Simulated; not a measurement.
Born–Oppenheimer molecular dynamics of C₂H₇B (10 atoms, charge 0, multiplicity 1). It starts at the highest image of a converged band. Of that band: Neighbouring images differ by up to 3.4 eV, so the band resolves the path poorly. A vibrational analysis at the climbing image gives one clearly imaginary mode, 1214i cm⁻¹: a first-order saddle point.

These are results of RKS BHLYP-D4/def2-SVP, not measurements.

```
ensemble                      : NVE (velocity Verlet)
time step                     : 0.5 fs
steps asked                   : 200
starting velocities drawn for : 300 K
seed                          : 6794
```

Frames 0.5 fs apart, positions in Å, forces in eV/Å.

Velocities at 0.0 fs (Å/ps):

```
B -4.27 1.26 -3.50
H 13.82 5.70 -5.83
C 8.80 -1.75 2.55
H 10.50 -4.00 5.45
H 2.53 13.25 -28.60
H -23.41 3.02 -4.03
C -5.87 -1.24 4.79
H 7.56 -6.30 -34.06
H -3.56 -1.86 20.54
H 3.38 12.35 -3.37
```

```xyz
10
Properties=species:S:1:pos:R:3:forces:R:3 time_fs=0.0 energy_less_start_eV=0.000 T=300
B -0.407 -0.190 0.713 -0.02 -0.02 0.00
H 0.785 -0.015 1.144 0.03 0.00 -0.02
C 1.529 0.127 0.026 -0.02 0.00 0.02
H 1.634 -0.788 -0.556 0.00 0.00 0.00
H 1.337 0.996 -0.603 0.00 0.00 0.00
H 2.415 0.291 0.643 0.01 0.00 0.00
C -1.108 -0.156 -0.669 -0.01 0.03 0.01
H -2.116 -0.573 -0.619 0.00 0.00 0.00
H -1.226 0.916 -0.897 0.00 -0.01 -0.01
H -0.567 -0.608 -1.508 0.00 0.00 0.00
10
Properties=species:S:1:pos:R:3:forces:R:3 time_fs=0.5 energy_less_start_eV=0.010 T=290
B -0.409 -0.190 0.712 0.03 -0.04 0.16
H 0.792 -0.012 1.141 -0.08 -0.01 -0.11
C 1.533 0.126 0.027 -0.54 0.33 -0.57
H 1.640 -0.790 -0.553 0.00 0.00 0.02
H 1.338 1.002 -0.618 0.10 -0.41 0.33
H 2.403 0.293 0.641 0.46 0.09 0.27
C -1.111 -0.157 -0.667 0.25 0.00 -0.21
H -2.112 -0.577 -0.636 -0.19 -0.07 0.09
H -1.228 0.915 -0.886 -0.02 0.07 -0.04
H -0.565 -0.602 -1.509 -0.02 0.05 0.06
10
Properties=species:S:1:pos:R:3:forces:R:3 time_fs=1.0 energy_less_start_eV=0.038 T=264
B -0.411 -0.189 0.710 0.07 -0.07 0.31
H 0.799 -0.009 1.138 -0.17 -0.02 -0.19
C 1.538 0.126 0.028 -1.04 0.58 -1.11
H 1.645 -0.792 -0.551 0.00 0.00 0.04
H 1.340 1.008 -0.631 0.18 -0.75 0.61
H 2.393 0.295 0.640 0.90 0.18 0.53
C -1.114 -0.157 -0.664 0.49 -0.03 -0.41
H -2.109 -0.580 -0.652 -0.36 -0.13 0.17
H -1.230 0.914 -0.876 -0.03 0.14 -0.07
H -0.564 -0.595 -1.511 -0.03 0.09 0.12
10
Properties=species:S:1:pos:R:3:forces:R:3 time_fs=1.5 energy_less_start_eV=0.073 T=231
B -0.413 -0.188 0.708 0.09 -0.09 0.45
H 0.805 -0.006 1.134 -0.26 -0.02 -0.26
C 1.542 0.125 0.029 -1.44 0.75 -1.55
H 1.650 -0.794 -0.548 0.01 0.00 0.05
H 1.341 1.012 -0.643 0.24 -1.00 0.83
H 2.384 0.297 0.640 1.27 0.26 0.75
C -1.117 -0.158 -0.662 0.68 -0.05 -0.60
H -2.107 -0.584 -0.669 -0.50 -0.17 0.25
H -1.232 0.914 -0.866 -0.05 0.19 -0.09
H -0.562 -0.589 -1.512 -0.04 0.13 0.16
10
Properties=species:S:1:pos:R:3:forces:R:3 time_fs=2.0 energy_less_start_eV=0.105 T=200
B -0.415 -0.188 0.707 0.10 -0.12 0.58
H 0.811 -0.004 1.130 -0.32 -0.03 -0.32
C 1.545 0.124 0.030 -1.70 0.86 -1.83
H 1.655 -0.796 -0.545 0.01 0.00 0.07
H 1.344 1.014 -0.653 0.28 -1.16 0.99
H 2.379 0.300 0.641 1.51 0.32 0.88
C -1.119 -0.158 -0.660 0.80 -0.06 -0.77
H -2.105 -0.588 -0.685 -0.57 -0.20 0.31
H -1.234 0.914 -0.857 -0.06 0.23 -0.10
H -0.560 -0.582 -1.513 -0.04 0.16 0.19
10
Properties=species:S:1:pos:R:3:forces:R:3 time_fs=2.5 energy_less_start_eV=0.124 T=182
B -0.417 -0.187 0.705 0.09 -0.15 0.70
H 0.816 -0.001 1.125 -0.36 -0.03 -0.37
C 1.549 0.124 0.030 -1.76 0.92 -1.94
H 1.661 -0.798 -0.542 0.01 0.00 0.08
H 1.347 1.012 -0.661 0.30 -1.23 1.07
H 2.377 0.303 0.645 1.58 0.34 0.90
C -1.122 -0.159 -0.658 0.84 -0.08 -0.91
H -2.105 -0.592 -0.700 -0.58 -0.19 0.37
H -1.236 0.914 -0.847 -0.08 0.24 -0.11
H -0.559 -0.575 -1.514 -0.04 0.18 0.20
10
Properties=species:S:1:pos:R:3:forces:R:3 time_fs=3.0 energy_less_start_eV=0.126 T=180
B -0.419 -0.187 0.704 0.06 -0.18 0.81
H 0.820 0.002 1.119 -0.38 -0.03 -0.41
C 1.552 0.124 0.030 -1.63 0.94 -1.84
H 1.666 -0.800 -0.538 0.02 -0.01 0.09
H 1.351 1.008 -0.666 0.29 -1.21 1.09
H 2.379 0.307 0.651 1.47 0.32 0.79
C -1.124 -0.160 -0.656 0.82 -0.09 -1.04
H -2.107 -0.597 -0.714 -0.53 -0.15 0.43
H -1.238 0.915 -0.838 -0.09 0.24 -0.12
H -0.558 -0.567 -1.513 -0.02 0.18 0.20
10
Properties=species:S:1:pos:R:3:forces:R:3 time_fs=3.5 energy_less_start_eV=0.113 T=192
B -0.421 -0.186 0.703 0.01 -0.21 0.90
H 0.823 0.004 1.112 -0.38 -0.03 -0.43
C 1.555 0.124 0.029 -1.33 0.90 -1.57
H 1.671 -0.802 -0.535 0.03 -0.02 0.10
H 1.356 1.001 -0.669 0.27 -1.11 1.03
H 2.385 0.313 0.659 1.21 0.26 0.57
C -1.127 -0.160 -0.655 0.72 -0.09 -1.14
H -2.110 -0.602 -0.727 -0.42 -0.10 0.48
H -1.241 0.917 -0.829 -0.10 0.21 -0.12
H -0.556 -0.559 -1.513 0.00 0.18 0.18
10
Properties=species:S:1:pos:R:3:forces:R:3 time_fs=4.0 energy_less_start_eV=0.094 T=211
B -0.423 -0.186 0.702 -0.06 -0.24 0.97
H 0.826 0.006 1.104 -0.35 -0.02 -0.44
C 1.557 0.124 0.029 -0.90 0.81 -1.15
H 1.677 -0.804 -0.531 0.03 -0.03 0.11
H 1.361 0.991 -0.669 0.22 -0.91 0.90
H 2.393 0.318 0.668 0.84 0.17 0.28
C -1.129 -0.161 -0.653 0.58 -0.08 -1.22
H -2.113 -0.608 -0.739 -0.28 -0.02 0.53
H -1.244 0.919 -0.820 -0.11 0.16 -0.12
H -0.555 -0.551 -1.512 0.02 0.17 0.14
10
Properties=species:S:1:pos:R:3:forces:R:3 time_fs=4.5 energy_less_start_eV=0.076 T=227
B -0.425 -0.185 0.701 -0.14 -0.27 1.03
H 0.827 0.009 1.095 -0.30 -0.01 -0.44
C 1.560 0.124 0.028 -0.41 0.65 -0.64
H 1.683 -0.806 -0.527 0.04 -0.03 0.12
H 1.367 0.979 -0.666 0.15 -0.64 0.70
H 2.404 0.325 0.678 0.43 0.07 -0.04
C -1.130 -0.162 -0.652 0.41 -0.06 -1.28
H -2.118 -0.614 -0.750 -0.11 0.06 0.58
H -1.247 0.922 -0.812 -0.12 0.09 -0.11
H -0.554 -0.542 -1.511 0.05 0.15 0.09
10
Properties=species:S:1:pos:R:3:forces:R:3 time_fs=5.0 energy_less_start_eV=0.068 T=235
B -0.427 -0.185 0.701 -0.25 -0.30 1.07
H 0.828 0.011 1.085 -0.23 0.00 -0.43
C 1.562 0.125 0.026 0.09 0.40 -0.06
H 1.688 -0.809 -0.522 0.04 -0.04 0.12
H 1.373 0.965 -0.663 0.06 -0.28 0.42
H 2.415 0.331 0.688 0.02 -0.03 -0.36
C -1.132 -0.163 -0.651 0.23 -0.02 -1.31
H -2.123 -0.619 -0.759 0.06 0.14 0.62
H -1.250 0.925 -0.803 -0.12 0.02 -0.10
H -0.552 -0.532 -1.509 0.09 0.12 0.03
10
Properties=species:S:1:pos:R:3:forces:R:3 time_fs=5.5 energy_less_start_eV=0.072 T=231
B -0.430 -0.185 0.701 -0.37 -0.33 1.09
H 0.828 0.014 1.074 -0.15 0.02 -0.40
C 1.564 0.125 0.025 0.57 0.09 0.53
H 1.694 -0.811 -0.518 0.04 -0.05 0.12
H 1.379 0.951 -0.658 -0.04 0.13 0.09
H 2.426 0.337 0.696 -0.34 -0.13 -0.63
C -1.134 -0.163 -0.651 0.07 0.03 -1.32
H -2.127 -0.624 -0.767 0.22 0.22 0.66
H -1.254 0.928 -0.795 -0.13 -0.06 -0.09
H -0.551 -0.523 -1.508 0.12 0.09 -0.04
```

Of the whole run (100 fs, mean temperature of the second half 1144 K): The conserved energy stayed within 0.25 meV per atom of its start (net change 0.19 meV per atom), so the integration is sound. The system heated up, since it started high on the potential surface and ran downhill. A run of 0.1 ps of so small a system gives no equilibrium averages. The orbitals stay closed-shell, which can raise the energy where a bond breaks towards radicals; this wasn't checked here.

The run took 2.8 min on 2 threads of Arm Neoverse V2 (shared host), peak memory 0.15 GiB.
